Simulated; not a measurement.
The first iterations of a band of C3H4F (8 atoms, charge 0, multiplicity 2).

These are results of UKS LDA/STO-3G, not measurements.

```json
{
 "movable images": "7",
 "climbing image": "yes",
 "spring": "5.0 eV/Å²",
 "optimiser": "quadratic models (default)",
 "start path": "through a guess of the saddle point",
 "force threshold": "0.05 eV/Å",
 "iteration limit": "60",
 "end points": "relaxed"
}
```

Image 0:

```xyz
8
Properties=species:S:1:pos:R:3
C -0.180 1.403 -0.692
C -0.180 0.095 -0.548
C 0.315 -0.611 0.742
F -0.735 -1.246 1.409
H -0.477 2.102 -1.492
H -0.555 -0.595 -1.330
H 0.802 0.155 1.400
H 1.102 -1.360 0.455
```

Image 8:

```xyz
8
Properties=species:S:1:pos:R:3
C 0.439 0.925 -0.763
C -0.374 -0.081 -0.279
C -0.103 -0.813 0.894
F -0.924 -1.793 1.332
H 0.188 1.468 -1.681
H -1.292 -0.346 -0.829
H 0.799 -0.624 1.511
H 1.360 1.208 -0.240
```

| iteration | highest image above the first end (eV) | largest band force component (eV/Å) |
| --- | --- | --- |
| 1 | 5.929 | 9.998 |
| 2 | 4.054 | 4.312 |
| 3 | 3.208 | 2.352 |
| 4 | 2.296 | 2.138 |
| 5 | 1.607 | 1.791 |

**Question.** Does the band converge within its limit, and where does its top end?

**Answer.** The forces met the threshold. It ended after 15 iterations with the highest image 1.095 eV above the first end. The profile has 2 maxima (images 2, 5) with wells between them (image 3): this band takes more than one step, which may be the mechanism or a detour left from its start path. Neighbouring images differ by up to 2.1 eV, so the band resolves the path poorly. A vibrational analysis at the climbing image gives one clearly imaginary mode, 1783i cm⁻¹: a first-order saddle point. Limits of this set-up: minimal basis.

Time of the run: 92 s on 1 thread of Arm Neoverse V2, on a shared host, peak memory 0.087 GiB.
